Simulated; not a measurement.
Input file:

```yaml
crystal:
  periodic: [false, false, false]
  atoms:
    - {symbol: F, position_ang: [-0.015433, -0.009008, -1.391404]}
    - {symbol: C, position_ang: [-0.016266, -0.025151, -0.126347]}
    - {symbol: Si, position_ang: [0.031698, 0.034159, 1.517751]}
basis:
  gaussian: {orbitals: def2-SVP}
magnetization: {spin_polarized: false, initial_magnetization: 1}
correlation: {method: afqmc, electrons: all}
```

```sh
$ dft run in.yaml --threads 1 --pin off --events-out ev --progress --plain --max-ram 2393MiB
```

(1) What does the program do with this input?

Answers

(1) Refused. The input was made wrong on purpose (a method name that the input doesn't accept), so the run isn't a sound calculation of what was asked.
```
Error: YAML parse error: error: line 10 column 23: unknown variant `afqmc`, expected one of mp2, rpa, ccsd, ccsd_t, bccd, bccd_t, ccsdt, ccsdt_q, ccsdt_q_b, ccsdtq, fci, sc_nevpt2, fic_nevpt4_sd, fic_mrcisd_q, fic_mrcisd_q_relaxed
  --> <input>:10:23
   |
 8 |   gaussian: {orbitals: def2-SVP}
 9 | magnetization: {spin_polarized: false, initial_magnetization: 1}
10 | correlation: {method: afqmc, electrons: all}
   |                       ^ unknown variant `afqmc`, expected one of mp2, rpa, ccsd, ccsd_t, bccd, bccd_t, ccsdt, ccsdt_q, ccsdt_q_b, ccsdtq, fci, sc_nevpt2, fic_nevpt4_sd, fic_mrcisd_q, fic_mrcisd_q_relaxed
```

Cost: the CCSD(T)/def2-SVP run behind this (3 atoms in its input) lasted 0.03 s of wall time on one thread of Arm Neoverse V2. The host was shared with other jobs. The program was a development build.
